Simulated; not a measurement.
The cluster C5⁻, relaxed as a doublet with UKS PBE-D4/def2-SVPD, starting from the GFN1-xTB geometry. Force threshold 0.02 eV/Å.

Another isomer (doublet) lies 0.50 eV lower at PBE0-D4/def2-TZVPD; other spin states weren't run for this one.

Start:

```xyz
5

C     0.738    0.659    1.344
C     0.211    0.130    0.173
C     1.544    0.635    0.215
C    -0.790   -0.447   -0.539
C    -1.702   -0.977   -1.193
```

| step | energy (eV) | largest force component (eV/Å) | SCF passes |
| --- | --- | --- | --- |
| 1 | -5167.8891 | 2.190 | 33 |
| 2 | -5167.9699 | 0.655 | 39 |
| 3 | -5167.9812 | 0.251 | 40 |
| 4 | -5167.9837 | 0.010 | 38 |

Force components are those of the run's own axes.

End:

```xyz
5

C     0.763    0.674    1.360
C     0.218    0.125    0.152
C     1.551    0.647    0.244
C    -0.790   -0.450   -0.548
C    -1.742   -0.996   -1.208
```

By distances, no bond broke or formed. The bond that changes most is C1–C2, from 1.39 to 1.43 Å (atoms count from 1).

No frequencies were taken in this run, so the end may be a saddle point.

Run time 3.6 s (4 threads of Arm Neoverse V2 on a shared host).
